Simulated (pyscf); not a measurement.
PySCF, gas phase, ωB97X-D3(BJ)/def2-SVP geometries.

### Question
Estimate the classical barrier height and the reaction energy of F–C•(O–Si(F)(F)–F)–Si(F)(F)–F (SMILES F[C](O[Si](F)(F)F)[Si](F)(F)F) + HF (SMILES F) → F–C(F)(O–Si(F)(F)–F)–Si(F)(F)–F (SMILES FC(F)(O[Si](F)(F)F)[Si](F)(F)F) + H• (SMILES [H]) at ωB97M-D3(BJ)/def2-TZVP. The step runs on the doublet surface, breaks F–H and forms C–F; take the separated reactants as zero.

### Answer
ΔE‡ = 55.5 kcal/mol, ΔE = +22.8 kcal/mol. Zero-point energy shifts the barrier by -2.6 kcal/mol. It is an atom transfer, with an imaginary mode of 1941i cm⁻¹. On the reactant side the descent ends in a complex, 4.2 kcal/mol under the separated species and 61.9 kcal/mol under the saddle at ωB97X-D3(BJ)/def2-TZVP. At ωB97X-D3(BJ) the barrier from the zero used here is 57.6 kcal/mol. This is the saddle that the search found; another between the same sides may lie lower. The angle at the transferred F is 173°.
